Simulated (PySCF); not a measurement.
# J couplings in C5H7N

Bonds (- single, = double, # triple, : aromatic): C1-N2 1.434 Å, N2:C3 1.358 Å, C3:C4 1.368 Å, C4:C5 1.407 Å, C5:C6 1.368 Å, C6:N2 1.358 Å. C1 carries H7, H8, H9; C3 carries H10; C4 carries H11; C5 carries H12; C6 carries H13.

Method: B3LYP/pcJ-1 (spin–dipole term only in couplings to heteroatoms)//GFN2-xTB, PySCF 2.14; isolated molecule, single conformer, non-relativistic. Couplings are averaged over pairs made equivalent by symmetry, fast rotation or ring inversion, so a value needn't be that of the named pair in this geometry, while other rotamers aren't included; one pair stands for each set, and the list holds a selection of those of at least 0.8 Hz over up to four bonds.

Isotopes: ¹³C, ¹H, ¹⁵N.

```json
{"pair": "C1, N2", "bonds": "1", "J (Hz)": "-14.5"}
{"pair": "C1, H7", "bonds": "1", "J (Hz)": "141.6"}
{"pair": "N2, C3", "bonds": "1", "J (Hz)": "?"}
{"pair": "C3, C4", "bonds": "1", "J (Hz)": "74.2"}
{"pair": "C3, H10", "bonds": "1", "J (Hz)": "186.0"}
{"pair": "C4, C5", "bonds": "1", "J (Hz)": "56.7"}
{"pair": "C4, H11", "bonds": "1", "J (Hz)": "?"}
{"pair": "C1, C3", "bonds": "2", "J (Hz)": "?"}
{"pair": "N2, C4", "bonds": "2", "J (Hz)": "-5.1"}
{"pair": "N2, H7", "bonds": "2", "J (Hz)": "0.9"}
{"pair": "N2, H10", "bonds": "2", "J (Hz)": "-4.4"}
{"pair": "C3, C5", "bonds": "2", "J (Hz)": "?"}
{"pair": "C3, C6", "bonds": "2", "J (Hz)": "9.2"}
{"pair": "C3, H11", "bonds": "2", "J (Hz)": "?"}
{"pair": "C4, H10", "bonds": "2", "J (Hz)": "7.4"}
{"pair": "H7, H8", "bonds": "2", "J (Hz)": "?"}
{"pair": "C1, H10", "bonds": "3", "J (Hz)": "3.0"}
{"pair": "N2, H11", "bonds": "3", "J (Hz)": "?"}
{"pair": "C3, H7", "bonds": "3", "J (Hz)": "?"}
{"pair": "C3, H12", "bonds": "3", "J (Hz)": "7.6"}
{"pair": "C3, H13", "bonds": "3", "J (Hz)": "5.9"}
{"pair": "C4, H13", "bonds": "3", "J (Hz)": "8.1"}
{"pair": "H10, H11", "bonds": "3", "J (Hz)": "3.4"}
{"pair": "H11, H12", "bonds": "3", "J (Hz)": "4.4"}
{"pair": "H10, H12", "bonds": "4", "J (Hz)": "1.3"}
{"pair": "H10, H13", "bonds": "4", "J (Hz)": "2.3"}
```

Task: Estimate the withheld couplings, with signs.

Result: 
- ¹J(N2,C3) = -16.6 Hz (bond length 1.358 Å)
- ¹J(C4,H11) = 175.6 Hz (bond length 1.072 Å, sp2 carbon)
- ²J(C1,C3) = 2.9 Hz (angle at N2 126°)
- ²J(C3,C5) = 2.4 Hz (angle at C4 107°)
- ²J(C3,H11) = 9.3 Hz (angle at C4 126°)
- ²J(H7,H8) = -13.8 Hz
- ³J(N2,H11) = -5.5 Hz (dihedral angle 179°)
- ³J(C3,H7) = 3.4 Hz (mean over equivalent pairs that range from 0.4 to 6.3 Hz in this conformer)

Run time: the B3LYP/pcJ-1 indirect spin-spin coupling run behind this (13 atoms in its input) needed 30 s (wall time) on one thread (processor not recorded).
